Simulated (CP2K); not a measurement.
# SiCl2 (SMILES Cl[Si]Cl) at GFN1-xTB

What is the energy change on altering one bond length of SiCl2 at GFN1-xTB? 

The results are computed with CP2K 2026.2.

5 further runs of the same task are left out: 3 that didn't finish, 2 set aside as unsound or not needed. Runs told in other sessions of the task aren't counted.

## (1) The structure to begin with

SiCl2: 3 atoms, total charge 0, spin state singlet. SMILES: `Cl[Si]Cl`. The shape is that of a PBE0-D4/def2-TZVP optimisation.

Bond lengths: Cl1–Si2 2.077 Å, Si2–Cl3 2.077 Å. Angles: Cl1–Si2–Cl3 101.3°.

## (2) The energy at GFN1-xTB

The input, run.inp:

```
&GLOBAL
  PROJECT run
  RUN_TYPE ENERGY
  PRINT_LEVEL MEDIUM
&END GLOBAL

&FORCE_EVAL
  METHOD Quickstep
  &DFT
    CHARGE 0
    MULTIPLICITY 1
    &QS
      METHOD XTB
      EPS_DEFAULT 1.0E-10
      &XTB
        GFN_TYPE TBLITE
        &TBLITE
          METHOD GFN1
        &END TBLITE
        CHECK_ATOMIC_CHARGES F
      &END XTB
    &END QS
    &POISSON
      PERIODIC NONE
      POISSON_SOLVER ANALYTIC
    &END POISSON
    &SCF
      SCF_GUESS ATOMIC
      EPS_SCF 1.0E-07
      MAX_SCF 150
      ADDED_MOS 4
      &DIAGONALIZATION
        ALGORITHM STANDARD
      &END DIAGONALIZATION
      &MIXING
        METHOD DIRECT_P_MIXING
        ALPHA 0.4
      &END MIXING
      &SMEAR ON
        METHOD FERMI_DIRAC
        ELECTRONIC_TEMPERATURE [K] 300
      &END SMEAR
    &END SCF
    &PRINT
      &MOMENTS
        PERIODIC F
        REFERENCE COM
        MAX_MOMENT 1
      &END MOMENTS
      &MO ON
        ENERGIES T
        OCCUPATION_NUMBERS T
        NDIGITS 6
        &EACH
          QS_SCF 0
        &END EACH
        ADD_LAST NUMERIC
      &END MO
      &HIRSHFELD OFF
      &END HIRSHFELD
    &END PRINT
  &END DFT
  &SUBSYS
    &CELL
      ABC [angstrom] 11.2 13.2 10.8
      PERIODIC NONE
    &END CELL
    &COORD
      Cl     0.293800     1.603800     0.338000
      Si    -0.770100    -0.010400    -0.422000
      Cl     0.476300    -1.593400     0.084000
    &END COORD
    &TOPOLOGY
      &CENTER_COORDINATES
      &END CENTER_COORDINATES
    &END TOPOLOGY
  &END SUBSYS
&END FORCE_EVAL
```

On the command line:

```bash
OMP_NUM_THREADS=1 cp2k.psmp -i run.inp -o run.out
```

What it wrote:

```text
CP2K| version string:                                       CP2K version 2026.2
[...]
 GLOBAL| Method name                                                        CP2K
[...]
 GLOBAL| Run type                                                         ENERGY
[...]
                             - Atoms:                                          3
[...]
                             - Spherical basis functions:                     27
[...]
 Number of electrons:                                                         18
[...]
  *** SCF run converged in     8 steps ***
[...]
  Fermi energy:                                                -0.28787708132948
[...]
 TB_DIPOLE| Moment [Debye]         -2.01569937      -0.02678462      -1.10451618
 TB_DIPOLE| Derivative [a.u.]       0.00000000       0.00000000       0.00000000
[...]
 ENERGY| Total FORCE_EVAL ( QS ) energy [hartree]            -10.434640448379755
[...]
```

Wall time 0.26 s (1 thread of Arm Neoverse V1, shared host).

## (3) The distorted shape, same level

The input, gas.inp:

```
&GLOBAL
    PROJECT gas
    RUN_TYPE ENERGY
    PRINT_LEVEL MEDIUM
&END GLOBAL

&FORCE_EVAL
    METHOD Quickstep
    &DFT
        CHARGE 0
        MULTIPLICITY 1
        &QS
            METHOD XTB
            EPS_DEFAULT 1.0E-10
            &XTB
                GFN_TYPE TBLITE
                &TBLITE
                    METHOD GFN1
                &END TBLITE
                CHECK_ATOMIC_CHARGES F
            &END XTB
        &END QS
        &POISSON
            PERIODIC NONE
            POISSON_SOLVER ANALYTIC
        &END POISSON
        ! self-consistent field
        &SCF
            SCF_GUESS ATOMIC
            EPS_SCF 1.0E-07
            MAX_SCF 150
            ADDED_MOS 4
            &DIAGONALIZATION
                ALGORITHM STANDARD
            &END DIAGONALIZATION
            &MIXING
                METHOD DIRECT_P_MIXING
                ALPHA 0.4
            &END MIXING
            &SMEAR ON
                METHOD FERMI_DIRAC
                ELECTRONIC_TEMPERATURE [K] 300
            &END SMEAR
        &END SCF
        ! extra output
        &PRINT
            &MOMENTS
                PERIODIC F
                REFERENCE COM
                MAX_MOMENT 1
            &END MOMENTS
            &MO ON
                ENERGIES T
                OCCUPATION_NUMBERS T
                NDIGITS 6
                &EACH
                    QS_SCF 0
                &END EACH
                ADD_LAST NUMERIC
            &END MO
            &HIRSHFELD OFF
            &END HIRSHFELD
        &END PRINT
    &END DFT
    ! structure
    &SUBSYS
        &CELL
            ABC [angstrom] 12.7 15.1 11.1
            PERIODIC NONE
        &END CELL
        &COORD
            Cl    -1.201881     3.503401    -0.269200
            Si    -2.265781     1.889201    -1.029200
            Cl     0.476300    -1.593400     0.084000
        &END COORD
        &TOPOLOGY
            &CENTER_COORDINATES
            &END CENTER_COORDINATES
        &END TOPOLOGY
    &END SUBSYS
&END FORCE_EVAL
```

On the command line:

```bash
OMP_NUM_THREADS=1 cp2k.psmp -i gas.inp > gas.out 2>&1
```

What it wrote:

```text
CP2K| version string:                                       CP2K version 2026.2
[...]
 GLOBAL| Method name                                                        CP2K
[...]
 GLOBAL| Run type                                                         ENERGY
[...]
                             - Atoms:                                          3
[...]
                             - Spherical basis functions:                     27
[...]
 Number of electrons:                                                         18
[...]
  *** SCF run converged in    33 steps ***
[...]
  Fermi energy:                                                -0.38301462563393
[...]
 TB_DIPOLE| Moment [Debye]        -10.08772074      13.96949759      -3.96723690
 TB_DIPOLE| Derivative [a.u.]       0.00000000       0.00000000       0.00000000
[...]
 ENERGY| Total FORCE_EVAL ( QS ) energy [hartree]            -10.284269569126492
[...]
```

Wall time 0.3 s (1 thread of Arm Neoverse V1, shared host).

## (4) Summary of results

At GFN1-xTB:

| quantity | value |
| --- | --- |
| first shape: total energy | -10.43464 Eh |
| first shape: dipole moment (from atomic charges alone) | 2.30 D |
| first shape: HOMO energy | -10.39 eV |
| first shape: LUMO energy | -6.94 eV |
| first shape: HOMO–LUMO gap | 3.45 eV |
| first shape: dispersion energy | -3.06 kJ/mol |
| distorted shape: total energy | -10.28427 Eh |
| distorted shape: dipole moment (from atomic charges alone) | 17.68 D |
| distorted shape: HOMO energy | -10.53 eV |
| distorted shape: LUMO energy | -10.32 eV |
| distorted shape: HOMO–LUMO gap | 0.21 eV |
| distorted shape: dispersion energy | -2.26 kJ/mol |
| energy change with the Si2–Cl3 bond stretched from 2.077 to 4.570 Å | 4.092 eV |

What this shows: One bond (distorted shape) is far stretched, which a spin-restricted single reference describes badly. With the Si2–Cl3 bond stretched from 2.077 to 4.570 Å the energy rises by 4.09 eV (94 kcal/mol). The first shape isn't relaxed at this level, so the change isn't measured from a minimum. A restricted reference can't describe the breaking bond well at this length. The dipole (first shape) comes from point charges on the atoms alone, without atomic dipoles, so it is partial. The dipole (distorted shape) comes from point charges on the atoms alone, without atomic dipoles, so it is partial.
